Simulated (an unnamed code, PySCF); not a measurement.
Wanted: the gas-phase enthalpy of formation of Cc1cccnc1 at 298 K. Reaction (SMILES): Cc1cccnc1 [3-methylpyridine] + 6 C (CH4) + N (NH3) → 2 C=C (C2H4) [ethene] + C=N (CH3N) + 3 CC (C2H6) + CN (CH5N) [methanamine]; bond separation energy.

Geometries: B3LYP-D3(BJ)/def2-TZVP minima from the unnamed code. Correlated levels leave the core frozen unless marked. UHF or UKS for open shells. No spin-orbit coupling. Non-relativistic. CBS(X,Y): correlation extrapolated as X^-3; Hartree-Fock from the larger set. [CCSD(T)-MP2]/basis is that difference in the basis named. Unstable Hartree-Fock reference: Cc1cccnc1. Thermal terms are rigid-rotor harmonic-oscillator values from B3LYP-D3(BJ) frequencies (PySCF) at 298.15 K and 1 atm. 1 Eh = 627.5095 kcal/mol. PBE is always shown; the other two functionals were drawn at random. The atomisation route leaves out scalar relativity and anharmonic zero-point terms, the atoms' spin-orbit terms, and in the frozen-core level the core correlation. Atomic data: G2/97 table in ASE.

Tabulated enthalpies of formation of the partners: C (CH4) -17.8 kcal/mol, ATcT 1.112; C=C (C2H4) 12.6 kcal/mol, ATcT 1.112; C=N (CH3N) 21.2 kcal/mol, ATcT 1.112; CC (C2H6) -20.0 kcal/mol, ATcT 1.112; CN (CH5N) -5.0 kcal/mol, ATcT 1.112; N (NH3) -10.9 kcal/mol, ATcT 1.112. G2/97 and CRC values are older and not checked against later work.

| level | computed ΔH of the reaction (kcal/mol) | ΔHf by atomisation and measured atoms (kcal/mol) |
|---|---|---|
| PBE/def2-TZVPD (unnamed code) | 76.4 | -24.5 |
| r2SCAN-D4/def2-TZVPD (unnamed code + dftd4) | 81.1 | 17.5 |
| wB97X-V/def2-TZVPD (unnamed code) | 72.1 | 24.4 |
| RI-MP2/CBS(cc-pVTZ,cc-pVQZ)+[CCSD(T)-MP2]/cc-pVTZ (unnamed code) | 72.3 | 30.1 |

**Question.** Derive ΔHf from the reaction at each level, and compare how far the levels part by the two routes.

**Answer.** 
The partners sum to 99.1 kcal/mol (products minus other reactants), so ΔHf = (99.1 - ΔH):
- PBE/def2-TZVPD: 22.7; errors -2.7 by the reaction, -49.9 by atomisation
- r2SCAN-D4/def2-TZVPD: 18.0; errors -7.4 by the reaction, -7.9 by atomisation
- wB97X-V/def2-TZVPD: 27.0; errors +1.6 by the reaction, -1.0 by atomisation
- RI-MP2/CBS(cc-pVTZ,cc-pVQZ)+[CCSD(T)-MP2]/cc-pVTZ: 26.8; errors +1.4 by the reaction, +4.7 by atomisation
All levels span 9.0 kcal/mol by the reaction and 54.6 by atomisation; without PBE they span 9.0 and 12.6. The errors are against the measured 25.4 kcal/mol (CRC Handbook).
